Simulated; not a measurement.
Input (SVWN5/def2-TZVPD):

Input:
```yaml
crystal:
  periodic: [false, false, false]
  atoms:
    - {symbol: N, position_ang: [-0.00000000, -0.00000000, -0.61062678]}
    - {symbol: O, position_ang: [0.00000000, 0.00000000, 0.53429844]}
basis:
  gaussian:
    orbitals: def2-TZVPD
hamiltonian:
  xc: {name: SVWN5}
total_charge: 1
```

End of the output:

```
integrals: 0.01 GiB planned
363 factors; their error is unknown
mean field: 0.12 GiB planned
mean field evaluation 1: about -3492.9910 eV, gradient 6.9e1 eV
mean field evaluation 2: about -3434.4826 eV, gradient 1.8e2 eV
mean field evaluation 4: about -3499.5759 eV, gradient 7.3e0 eV
mean field evaluation 8: about -3499.6522 eV, gradient 4.0e-3 eV
mean field -3499.64977185 eV, -128.6097569678 hartree, gradient 3.8e-5 eV, S^2 0.000000; 0 other end points of the search recorded, 0 dependent functions left out
reference -3499.64978601 eV, -128.6097574879 hartree; 7, 7 occupied and 70, 70 virtual orbitals, 363 factors
Total energy: -3499.64978601 eV, -128.6097574879 hartree
```
